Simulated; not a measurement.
**Worked example: the barrier**

An elementary step of CH$_{3}$NOS, singlet (CH₃NOS ([NH2][C]([O])[SH]) → CH₃NOS ([NH][C]([OH])[SH]); bonds formed: H1–O5; bonds broken: H1–N2). “Start” is the structure reached by relaxing down from the saddle towards the reactants; PBE0-D4/def2-TZVP structures. The saddle:

H1  (-0.817, -1.326, -0.095)
N2  (-0.356, -0.681, 0.971)
C3  (-0.005, 0.000, -0.082)
S4  (0.900, 1.484, -0.132)
O5  (-0.443, -0.611, -1.119)
H6  (-0.148, -0.438, 1.927)
H7  (0.870, 1.572, -1.471)
(Å)

Computed with an electronic-structure code (basis: def2-TZVPP and def2-QZVPP); correlated methods freeze the cores.

Energies in eV:

| quantity | saddle | start |
| --- | --- | --- |
| Hartree–Fock, triple zeta (X = 3) | -15414.19913 | -15416.87381 |
| Hartree–Fock, quadruple zeta (X = 4) | -15414.70870 | -15417.38801 |
| MP2 correlation, X = 3 | -21.67272 | -21.02849 |
| MP2 correlation, X = 4 | -23.31765 | -22.66500 |
| CCSD(T) correlation, X = 3 | -23.18723 | -22.60559 |

Problem. Work out the barrier at the basis limit: extrapolate Hartree–Fock as E(X) = E∞ + A exp(−7.88 √X) and the MP2 correlation as E(X) = E∞ + B X^−2.97 (the exponents that Neese and Valeev fitted for def2-TZVPP and QZVPP), then add CCSD(T) − MP2 in triple zeta.

Solution. Each step is linear, so take the differences first (saddle − start): Hartree–Fock 2.67468 (X = 3) and 2.67931 (X = 4); MP2 correlation -0.64423 and -0.65265; CCSD(T) correlation -0.58164.
Two points give E∞ = E(4) + w [E(4) − E(3)], with w = 1/(exp(7.88 (2 − √3)) − 1) = 0.1377 for Hartree–Fock and w = 1/((4/3)^2.97 − 1) = 0.7407 for the correlation.
Hartree–Fock: 2.67931 + 0.1377 × 0.00463 = 2.6799 eV.
MP2 correlation: -0.65265 + 0.7407 × (-0.00842) = -0.6589 eV.
CCSD(T) − MP2: -0.58164 − (-0.64423) = 0.0626 eV.
Sum: 2.6799 + (-0.6589) + 0.0626 = 2.0836 eV, or 48.05 kcal/mol. Plain CCSD(T) in triple zeta gives 2.0930 eV, so the larger basis shifts the result by -0.0094 eV.

T1 diagnostic: at most 0.018.

Labels in which every atom is bracketed show which atoms are joined, not bond orders.

For scale, one of the runs: CCSD(T)/def2-TZVPP, 177 basis functions, launched by `dft run in.yaml --threads 2 --pin off --events-out ev --progress --plain --max-ram 4352MiB`. Time: 44 s of wall clock on 2 CPU threads of an Arm Neoverse V1; the host was shared. Peak host memory: 1.7 GiB.
